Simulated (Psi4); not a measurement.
# SiH4S (Si(SH)H3) at SCAN/def2-SVP (sweep point 2)

What is the vertical ionisation energy of SiH4S (Si(SH)H3) at SCAN/def2-SVP (sweep point 2)? 

The results are computed with Psi4 1.11.

### 1 The molecule

SiH4S: 6 atoms, total charge 0, spin state singlet. SMILES: `[H][Si]([H])([H])S`. Geometry: relaxed at GFN2-xTB.

Bond lengths: Si1–S2 2.147 Å, S2–H3 1.325 Å, Si1–H4 1.452 Å, Si1–H5 1.457 Å, Si1–H6 1.458 Å. Angles: Si1–S2–H3 97.0°, S2–Si1–H4 103.2°, S2–Si1–H5 107.7°, S2–Si1–H6 107.7°, H4–Si1–H5 113.2°, H4–Si1–H6 113.1°, H5–Si1–H6 111.3°.

### 2 The energy at SCAN/def2-SVP (sweep point 2)

The input, calc.dat:

```
memory 1600 mb

molecule system {
  0 1
  Si     0.201210    -0.014540    -0.544580
  S      0.253720     0.019820     1.601470
  H     -1.056810     0.059910     1.795240
  H      1.606010    -0.020690    -0.909950
  H     -0.503230     1.180600    -0.990160
  H     -0.500900    -1.225100    -0.952020
  symmetry c1
}

set globals {
  basis                def2-SVP
  puream               true
  scf_type             pk
  dft_radial_points    99
  dft_spherical_points 590
}

energy("scan")
```

The run is started by

```
$ psi4 calc.dat calc.out -n 1
```

calc.out:

```text
[...]
  Running in c1 symmetry.
[...]
  Nuclear repulsion =   89.527504102436609
[...]
  Multiplicity = 1
[...]
  Nalpha       = 17
  Nbeta        = 17
[...]
    Number of basis functions: 56
[...]
   @RKS iter   1:  -689.87013039337330   -1.94232e-01   5.02829e-03 DIIS/ADIIS
[...]
   @RKS iter   8:  -689.92224349987282   -1.83840e-08   3.93711e-07 DIIS
[...]
    Orbital Energies [Eh]
    ---------------------
    Doubly Occupied:
       1A    -88.497850     2A    -65.857331     3A     -7.852260
       4A     -5.802717     5A     -5.799359     6A     -5.793590
       7A     -5.229890     8A     -3.576413     9A     -3.573674
      10A     -3.573467    11A     -0.697076    12A     -0.511893
      13A     -0.392629    14A     -0.346140    15A     -0.338966
      16A     -0.298476    17A     -0.230483
[...]
  @RKS Final Energy:  -689.92224349987282
   => Energetics <=
    Nuclear Repulsion Energy =             89.5275041024366089
    One-Electron Energy =               -1131.5715197023823748
    Two-Electron Energy =                 400.2777942902383757
    DFT Exchange-Correlation Energy =     -48.1560221901653662
    Empirical Dispersion Energy =           0.0000000000000000
    VV10 Nonlocal Energy =                  0.0000000000000000
    Total Energy =                       -689.9222434998728204
[...]
 Multipole Moments:
 ------------------------------------------------------------------------------------
     Multipole            Electronic (a.u.)      Nuclear  (a.u.)        Total (a.u.)
 ------------------------------------------------------------------------------------
 L = 1.  Multiply by 2.5417464519 to convert [e a0] to [Debye]
 Dipole X            :          0.8304587           -1.2039031           -0.3734444
 Dipole Y            :          0.0236077           -0.0178975            0.0057102
 Dipole Z            :          2.5967214           -3.0322731           -0.4355517
 Magnitude           :                                                    0.5737583
[...]
```

It took 8.1 s on 1 thread of AMD EPYC 9R45 (Zen 5), shared host; peak memory 0.83 GiB.

### 3 The doublet cation, same level

The input, input.dat:

```
memory 1600 mb

molecule {
  1 2
  Si     0.201210    -0.014540    -0.544580
  S      0.253720     0.019820     1.601470
  H     -1.056810     0.059910     1.795240
  H      1.606010    -0.020690    -0.909950
  H     -0.503230     1.180600    -0.990160
  H     -0.500900    -1.225100    -0.952020
  units angstrom
  symmetry c1
}

set {
  basis def2-SVP
  reference uks
  puream true
  scf_type pk
  dft_radial_points 99
  dft_spherical_points 590
  maxiter 150
}

e_tot, wfn = energy('scan', return_wfn=True)
```

The run is started by

```
$ psi4 -i input.dat -o output.dat -n 1
```

output.dat:

```text
[...]
  Running in c1 symmetry.
[...]
  Nuclear repulsion =   89.527504102436609
[...]
  Multiplicity = 2
[...]
  Nalpha       = 17
  Nbeta        = 16
[...]
    Number of basis functions: 56
[...]
   @UKS iter   1:  -689.53433736559225    1.41561e-01   3.27576e-03 ADIIS/DIIS
[...]
   @UKS iter   9:  -689.56631539803948   -1.66734e-08   6.88978e-07 DIIS
[...]
   @S^2 Observed:                7.557472986E-01
[...]
    Orbital Energies [Eh]
    ---------------------
    Alpha Occupied:
       1A    -88.840768     2A    -66.084017     3A     -8.192041
       4A     -6.146834     5A     -6.138178     6A     -6.134386
       7A     -5.459706     8A     -3.807702     9A     -3.802854
      10A     -3.801687    11A     -1.016810    12A     -0.752943
      13A     -0.670988    14A     -0.602199    15A     -0.583104
      16A     -0.551160    17A     -0.544700
    Alpha Virtual:
      18A     -0.233981    19A     -0.228639    20A     -0.173965
      21A     -0.172639    22A     -0.138570    23A      0.012412
      24A      0.061659    25A      0.095675    26A      0.103899
[...]
  @UKS Final Energy:  -689.56631539803948
   => Energetics <=
    Nuclear Repulsion Energy =             89.5275041024366089
    One-Electron Energy =               -1122.2317857382849979
    Two-Electron Energy =                 390.9814578831048948
    DFT Exchange-Correlation Energy =     -47.8434916452959484
    Empirical Dispersion Energy =           0.0000000000000000
    VV10 Nonlocal Energy =                  0.0000000000000000
    Total Energy =                       -689.5663153980394782
[...]
 Multipole Moments:
 ------------------------------------------------------------------------------------
     Multipole            Electronic (a.u.)      Nuclear  (a.u.)        Total (a.u.)
 ------------------------------------------------------------------------------------
 L = 1.  Multiply by 2.5417464519 to convert [e a0] to [Debye]
 Dipole X            :          0.6061162           -1.2039031           -0.5977869
 Dipole Y            :          0.0276475           -0.0178975            0.0097500
 Dipole Z            :          3.0020724           -3.0322731           -0.0302008
 Magnitude           :                                                    0.5986287
[...]
```

It took 14 s on 1 thread of AMD EPYC 9R45 (Zen 5), shared host; peak memory 0.83 GiB.

### 4 Outcome

Level: SCAN/def2-SVP (sweep point 2).

| quantity | value |
| --- | --- |
| singlet SiH4S: total energy | -689.92224 Eh |
| singlet SiH4S: dipole moment | 1.46 D |
| singlet SiH4S: HOMO energy | -6.27 eV |
| singlet SiH4S: LUMO energy | -0.15 eV |
| singlet SiH4S: HOMO–LUMO gap | 6.12 eV |
| doublet cation: total energy | -689.56632 Eh |
| doublet cation: HOMO energy (highest over α and β) | -14.82 eV |
| doublet cation: LUMO energy (lowest over α and β) | -12.90 eV |
| doublet cation: ⟨S²⟩ | 0.756 |
| vertical ionisation energy (to the doublet cation) | 9.685 eV |

**Reading.** Removing an electron at fixed nuclei costs 9.69 eV (223 kcal/mol). The negative HOMO energy of the first species, 6.27 eV, lies 3.41 eV below that difference.
